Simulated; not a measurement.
C₂H₈N₂O, SMILES `COC(N)N`. Charge 0, multiplicity 1. The geometry is a stationary point of PBE0-D4/def2-TZVP. It is one conformer, not always the lowest.

```xyz
13

C    -1.440    0.887    0.693
O    -0.922   -0.033   -0.239
C     0.484   -0.010   -0.340
N     0.895   -0.768   -1.485
N     1.054   -0.484    0.894
H    -1.154    1.916    0.432
H    -1.088    0.676    1.707
H    -2.526    0.803    0.654
H     0.817    1.029   -0.487
H     0.468   -0.389   -2.323
H     0.571   -1.725   -1.392
H     2.064   -0.455    0.837
H     0.777   -1.447    1.049
```

(1) What is the dipole moment at B3LYP/def2-TZVPP? (Best estimate.)

(2) And with PBE, r2SCAN, ωB97M-V? (An estimate is asked.)

(3) Give the Mulliken charges with B3LYP, PBE, r2SCAN in def2-TZVPP. (Estimate.)

## Answers

(1) Computed: 0.24 D, with components (0.03, -0.21, -0.12) D in this frame, pointing from negative to positive charge.

(2) The calculation gave: PBE 0.32 D, r2SCAN 0.30 D, ωB97M-V 0.25 D.

(3) Computed: 
```json
{"atom": "C1", "B3LYP": "-0.11", "PBE": "-0.13", "r2SCAN": "0.00"}
{"atom": "O2", "B3LYP": "-0.32", "PBE": "-0.25", "r2SCAN": "-0.32"}
{"atom": "C3", "B3LYP": "0.22", "PBE": "0.14", "r2SCAN": "0.29"}
{"atom": "N4", "B3LYP": "-0.31", "PBE": "-0.30", "r2SCAN": "-0.34"}
{"atom": "N5", "B3LYP": "-0.32", "PBE": "-0.31", "r2SCAN": "-0.35"}
{"atom": "H6", "B3LYP": "0.07", "PBE": "0.07", "r2SCAN": "0.03"}
{"atom": "H7", "B3LYP": "0.10", "PBE": "0.09", "r2SCAN": "0.07"}
{"atom": "H8", "B3LYP": "0.11", "PBE": "0.11", "r2SCAN": "0.06"}
{"atom": "H9", "B3LYP": "0.06", "PBE": "0.05", "r2SCAN": "0.02"}
{"atom": "H10", "B3LYP": "0.13", "PBE": "0.14", "r2SCAN": "0.13"}
{"atom": "H11", "B3LYP": "0.11", "PBE": "0.12", "r2SCAN": "0.12"}
{"atom": "H12", "B3LYP": "0.13", "PBE": "0.14", "r2SCAN": "0.14"}
{"atom": "H13", "B3LYP": "0.12", "PBE": "0.13", "r2SCAN": "0.13"}
```

B3LYP here is the variant with VWN-RPA as its local correlation; programs differ in this.

Wall-clock times of runs on this molecule (13 atoms): PBE0-D4/def2-TZVPP single point, 1.9 s; wB97M-V/def2-TZVPP single point, 6.5 s; PBE0-D4/def2-TZVP relaxation, 17 s. They ran on 4 threads of Intel Xeon Platinum 8488C. The hosts were shared with other jobs. The program was a development build.
